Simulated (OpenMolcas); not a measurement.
# HF (hydrogen fluoride): a chain of runs

We compute a series of 9 runs (HF/3-21G, CASSCF(8,5)/3-21G, CASPT2(8,5)/3-21G, CASPT2[IPEA 0](8,5)/3-21G, SC-NEVPT2(8,5)/3-21G, PC-NEVPT2(8,5)/3-21G, MC-PDFT[tPBE](8,5)/3-21G, MRCI(8,5)/3-21G, and more) of HF (hydrogen fluoride). 

The results are computed with OpenMolcas 26.06.

### Step 1. The system as given

The species is HF (2 atoms), meant as a singlet with charge 0. SMILES: `F`. The F1–H2 distance was set to 1.840 Å, away from the relaxed value.

### Step 2. A single-point energy at HF/3-21G (run 1)

Input file step1.input:

```
&GATEWAY
 BasLib=$CurrDir
 Coord
 2
 angstrom
 F       -1.169981       0.433793      -0.589190
 H        0.390000      -0.144600       0.196400
 Basis=3-21G
 Group=NoSym

&SEWARD

&SCF
 PrOrbitals=1 1
```

The basis set 3-21G is read from a file made from the Basis Set Exchange's data (not shown).

Run with:

```sh
$ export MOLCAS_MEM=1860
$ pymolcas step1.input > step1.log
```

Standard output:

```text
--- Start Module: gateway ---
[...]
--- Stop Module: gateway /rc=_RC_ALL_IS_WELL_ ---
--- Start Module: seward ---
[...]
      Basis functions           11
--- Stop Module: seward /rc=_RC_ALL_IS_WELL_ ---
--- Start Module: scf ---
[...]
       Convergence after   8 Iterations
[...]
::    Total SCF energy                                -99.2497869101
[...]
      Total spin, S                                     0.0000000000
[...]
      Total electronic charge=   10.000000
      Total            charge=    0.000000
[...]
      Dipole Moment (debye):
      Origin of the operator (angstrom)=   -1.0914    0.4047   -0.5496
                   X=  2.1990E+00               Y= -8.1533E-01               Z=  1.1074E+00           Total=  2.5936E+00
      Quadrupole Moment (debye*angstrom):
[...]
--- Stop Module: scf /rc=_RC_ALL_IS_WELL_ ---
[...]
```

It took 1.3 s on 1 thread of Arm Neoverse V2, shared host; peak memory 0.36 GiB.

### Step 3. A single-point energy at CASSCF(8,5)/3-21G (run 2)

Input file step2.input:

```
* FH CASSCF
&gateway
baslib
$CurrDir
coord
2
angstrom
F       -1.169981       0.433793      -0.589190
H        0.390000      -0.144600       0.196400
basis
3-21G
group
NoSym
&seward
&rasscf
fileorb
$CurrDir/step1.ScfOrb
spin
1
nactel
8 0 0
inactive
1
ras2
5
orblisting
Nothing
```

The basis set 3-21G is read from a file made from the Basis Set Exchange's data (not shown).

Run with:

```sh
$ export MOLCAS_MEM=1860
$ pymolcas step2.input > step2.log
```

Standard output:

```text
--- Start Module: gateway ---
[...]
--- Stop Module: gateway /rc=_RC_ALL_IS_WELL_ ---
--- Start Module: seward ---
[...]
      Basis functions           11
--- Stop Module: seward /rc=_RC_ALL_IS_WELL_ ---
--- Start Module: rasscf ---
[...]
      Number of active orbitals                  5
[...]
      Spin quantum number                      0.0
[...]
      Active orbitals                            5
[...]
      Number of CSFs                            15
[...]
      Number of root(s) required                 1
[...]
      Convergence after  7 iterations
[...]
      printout of CI-coefficients larger than  0.05 for root  1
      energy=     -99.368286
      conf/sym  11111     Coeff  Weight
             1  22220  -0.89058 0.79314
             4  22202   0.45450 0.20657
      Natural orbitals and occupation numbers for root  1
      sym 1:   1.999757   1.999832   1.999832   1.586855   0.413724
      ************************************************************************************************************************
      *                                                    Final results                                                     *
[...]
::    RASSCF root number  1 Total energy:    -99.36828554
[...]
      Total electronic charge=   10.000000
      Total            charge=   -0.000000
[...]
      Dipole Moment (debye):
      Origin of the operator (angstrom)=   -1.0914    0.4047   -0.5496
                   X=  5.0224E-01               Y= -1.8622E-01               Z=  2.5292E-01           Total=  5.9236E-01
      Quadrupole Moment (debye*angstrom):
[...]
--- Stop Module: rasscf /rc=_RC_ALL_IS_WELL_ ---
[...]
```

Run time: 1.4 s. Hardware: 1 thread of Arm Neoverse V2, shared host; peak memory 0.37 GiB.

Runs 3 to 4 aren't shown in full; the table further down has their settings and results.

### Step 4. The energy at SC-NEVPT2(8,5)/3-21G (run 5)

Input file step5.inp:

```
&GATEWAY
BASLIB = $CurrDir
COORD
2
angstrom
F       -1.169981       0.433793      -0.589190
H        0.390000      -0.144600       0.196400
BASIS = 3-21G
GROUP = NoSym
&SEWARD
&RASSCF
FILEORB = $CurrDir/step2.RasOrb
SPIN = 1
NACTEL = 8 0 0
INACTIVE = 1
RAS2 = 5
ORBLISTING = Nothing
&CASPT2
SC-NEVPT2
FROZEN = 1
```

The basis set 3-21G is read from a file made from the Basis Set Exchange's data (not shown).

Run with:

```sh
$ export MOLCAS_MEM=1860
$ pymolcas step5.inp > step5.log
```

Standard output:

```text
--- Start Module: gateway ---
[...]
--- Stop Module: gateway /rc=_RC_ALL_IS_WELL_ ---
[...]
      Basis functions           11
[...]
--- Start Module: rasscf ---
[...]
      Number of active orbitals                  5
[...]
      Spin quantum number                      0.0
[...]
      Active orbitals                            5
[...]
      Number of CSFs                            15
[...]
      Number of root(s) required                 1
[...]
      Convergence after  4 iterations
[...]
      printout of CI-coefficients larger than  0.05 for root  1
      energy=     -99.368286
      conf/sym  11111     Coeff  Weight
             1  22220  -0.89058 0.79314
             4  22202   0.45450 0.20657
      Natural orbitals and occupation numbers for root  1
      sym 1:   1.999757   1.999832   1.999832   1.586855   0.413724
      ************************************************************************************************************************
      *                                                    Final results                                                     *
[...]
::    RASSCF root number  1 Total energy:    -99.36828554
[...]
      Total electronic charge=   10.000000
      Total            charge=   -0.000000
[...]
      Dipole Moment (debye):
      Origin of the operator (angstrom)=   -1.0914    0.4047   -0.5496
                   X=  5.0224E-01               Y= -1.8622E-01               Z=  2.5292E-01           Total=  5.9236E-01
      Quadrupole Moment (debye*angstrom):
[...]
--- Stop Module: rasscf /rc=_RC_ALL_IS_WELL_ ---
--- Start Module: caspt2 ---
[...]
 ###    WARNING: User changed nr of frozen orbitals.                         ###
 ###############################################################################
[...]
      E2 (Variational):          -0.0745278095
[...]
      E2 (Variational):          -0.0740779067
      Total energy:             -99.4423634510
[...]
      Reference weight:           0.98906
[...]
::    SC-NEVPT2 Root  1     Total energy:    -99.44236345
[...]
--- Stop Module: caspt2 /rc=_RC_ALL_IS_WELL_ ---
[...]
```

It took 1.4 s on 1 thread of Arm Neoverse V2, shared host; peak memory 0.37 GiB.

Runs 6 to 8 aren't shown in full; the table further down has their settings and results.

### Step 5. A single-point energy at MRACPF(8,5)/3-21G (run 9)

Input file step9.inp:

```
* FH MR-ACPF

&GATEWAY
  BASLIB
  $CurrDir
  COORD
  2
  angstrom
  F       -1.169981       0.433793      -0.589190
  H        0.390000      -0.144600       0.196400
  BASIS
  3-21G
  GROUP
  NoSym

&SEWARD

&RASSCF
  FILEORB
  $CurrDir/step2.RasOrb
  SPIN
  1
  NACTEL
  8 0 0
  INACTIVE
  1
  RAS2
  5
  ORBLISTING
  Nothing

&MOTRA
  LUMORB
  FROZEN
  1

&GUGA
  ELECTRONS
  8
  SPIN
  1
  INACTIVE
  0
  ACTIVE
  5
  CIALL
  1

&MRCI
  ACPF
```

The basis set 3-21G is read from a file made from the Basis Set Exchange's data (not shown).

Run with:

```sh
$ export MOLCAS_MEM=1860
$ pymolcas step9.inp > step9.log
```

Standard output:

```text
--- Start Module: gateway ---
[...]
--- Stop Module: gateway /rc=_RC_ALL_IS_WELL_ ---
[...]
      Basis functions           11
[...]
      Number of active orbitals                  5
[...]
      Spin quantum number                      0.0
[...]
      Active orbitals                            5
[...]
      Number of CSFs                            15
[...]
      Number of root(s) required                 1
[...]
      Convergence after  4 iterations
[...]
      printout of CI-coefficients larger than  0.05 for root  1
      energy=     -99.368286
      conf/sym  11111     Coeff  Weight
             1  22220  -0.89058 0.79314
             4  22202   0.45450 0.20657
      Natural orbitals and occupation numbers for root  1
      sym 1:   1.999757   1.999832   1.999832   1.586855   0.413724
      ************************************************************************************************************************
      *                                                    Final results                                                     *
[...]
::    RASSCF root number  1 Total energy:    -99.36828554
[...]
      Dipole Moment (debye):
      Origin of the operator (angstrom)=   -1.0914    0.4047   -0.5496
                   X=  5.0224E-01               Y= -1.8622E-01               Z=  2.5292E-01           Total=  5.9236E-01
      Quadrupole Moment (debye*angstrom):
[...]
      *** WARNING: Default frozen orbitals is overwritten by user input.
      *** Default values:   1
[...]
--- Start Module: guga ---
[...]
--- Stop Module: guga /rc=_RC_ALL_IS_WELL_ ---
--- Start Module: mrci ---
[...]
       USE THE DEFAULT ACPF G-VALUE GFAC=  0.25000000000000000
[...]
    MR ACPF CALCULATION.
[...]
            REFERENCE CI ENERGY:   -99.36828554
[...]
        ACPF CORRELATION ENERGY:    -0.08761110
                    ACPF ENERGY:   -99.45589665
[...]
      Total electronic charge=   10.000000
      Total            charge=    0.000000
[...]
  ACPF State   1     Total energy:    -99.45589665
[...]
--- Stop Module: mrci /rc=_RC_ALL_IS_WELL_ ---
[...]
```

Run time: 1.5 s. Hardware: 1 thread of Arm Neoverse V2, shared host; peak memory 0.37 GiB.

### Step 6. Overview of the runs

```tsv
run	level	active rule	inactive	energy (Eh)	dipole moment (D) of the reference	wall time
1	HF/3-21G	–	–	-99.249787	2.59	1.3 s
2	CASSCF(8,5)/3-21G	full valence	1	-99.368286	0.59	1.4 s
3	CASPT2(8,5)/3-21G	full valence	1	-99.452757	0.59	1.4 s
4	CASPT2[IPEA 0](8,5)/3-21G	full valence	1	-99.453305	0.59	1.4 s
5	SC-NEVPT2(8,5)/3-21G	full valence	1	-99.442363	0.59	1.4 s
6	PC-NEVPT2(8,5)/3-21G	full valence	1	-99.442813	0.59	1.4 s
7	MC-PDFT[tPBE](8,5)/3-21G	full valence	1	-99.610554	0.59	1.6 s
8	MRCI(8,5)/3-21G	full valence	1	-99.454909	0.59	1.5 s
9	MRACPF(8,5)/3-21G	full valence	1	-99.455897	0.59	1.5 s
```

### Step 7. Outcome

| quantity | value |
| --- | --- |
| run 9, MRACPF(8,5)/3-21G: total energy | -99.45590 Eh |
| run 9, MRACPF(8,5)/3-21G: dipole moment (CASSCF density) | 0.59 D |

Below the HF energy at the same shape and in the same basis (3-21G): CASSCF(8,5) -118.5 mEh; CASPT2(8,5) -203.0 mEh; CASPT2[IPEA 0](8,5) -203.5 mEh; SC-NEVPT2(8,5) -192.6 mEh; PC-NEVPT2(8,5) -193.0 mEh; MRCI(8,5) -205.1 mEh. Active-space methods hold only the correlation inside their space unless a perturbation or CI step follows. In run 1 a closed-shell determinant meets a far-stretched bond, which it describes badly. All runs together took 13 s, the longest 1.6 s.
